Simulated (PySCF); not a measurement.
Gas-phase reaction: C4H8 (trans-2-butene) ⇌ C4H8 (1-butene)

Computed with PySCF and rigid-rotor harmonic-oscillator thermochemistry at 1 bar. Table values come from the NASA 1993 polynomials. † marks an energy on the PBE0/def2-TZVP geometry and frequencies; other levels use their own. MP2 and CCSD(T) freeze the core. 6-31G* has spherical d functions here. All species are closed-shell singlets. B3LYP is the form with VWN-RPA correlation. MP2 isn't extrapolated to the basis-set limit. CCSD(T) isn't extrapolated to the basis-set limit. The table's entry may be an old estimate for C4H8 (trans-2-butene) (not checked at source).

```csv
level,"ΔH°(298 K), kJ"
table,10.5
B3LYP/6-31G*,(withheld)
B3LYP/def2-TZVP†,(withheld)
CCSD(T)/def2-SVP†,13.0
HF/def2-TZVP†,13.6
M06-2X/def2-TZVP†,(withheld)
MP2/def2-SVP†,14.1
MP2/def2-TZVPP†,12.1
PBE/def2-TZVP†,16.8
r2SCAN/def2-TZVP†,14.7
LDA/def2-TZVP†,15.0
ωB97X-V/def2-TZVP†,(withheld)
```

**Question.** Fill in the missing entries.

**Answer.** 
- B3LYP/6-31G*, ΔH°(298 K), kJ: 17.9
- B3LYP/def2-TZVP†, ΔH°(298 K), kJ: 16.2
- M06-2X/def2-TZVP†, ΔH°(298 K), kJ: 11.8
- ωB97X-V/def2-TZVP†, ΔH°(298 K), kJ: 12.3
